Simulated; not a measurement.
Reactions of `OC1COC1`.

Calculated with an electronic-structure code (gas phase, PBE0-D4/def2-TZVP geometries, no zero-point term in ΔE). CBS: MP2 limit from def2 TZ/QZ plus the TZ coupled-cluster correction, frozen cores. This one scheme is used for every species, atoms too. No spin–orbit coupling; open shells (•) take unrestricted orbitals. Spin–orbit coupling would lower the free atoms: a little for C, O. Each species was taken in one conformer, which may not be the lowest.

```tsv
reaction	CCSD(T)/CBS(def2) (kJ/mol)
`OC1COC1` → `CC=C(O)O`	-95
`OC1COC1` → `O[C@@H]1C[C@@H]1O`	-11
`OC1COC1` → `COC1CO1`	27
`OC1COC1` → `CCOC=O`	?
`OC1COC1` → `COCC=O`	-35
`OC1COC1` → 3 C• + 6 H• + 2 O•	?
`OC1COC1` → `COC(C)=O`	?
`OC1COC1` + H₂ → `C1COC1` + H₂O	-97
`OC1COC1` → `CO/C=C/O`	-3
`OC1COC1` → `OCC1CO1`	0
```

Fill in the missing values. (Best estimate.)

Computed: `OC1COC1` → `CCOC=O`: -146.0 kJ/mol; `OC1COC1` → 3 C• + 6 H• + 2 O•: +4382.7 kJ/mol; `OC1COC1` → `COC(C)=O`: -163.0 kJ/mol.

Largest T1 diagnostic: 0.014, for `CCOC=O`.

Wall times of runs on species here: PBE0-D4/def2-TZVP vibrational analysis (7 runs), 0.15 s to 2.2 min each. They ran on 2 to 4 threads of Arm Neoverse V1 or Arm Neoverse V2 (where recorded). Some shared hosts; development build.
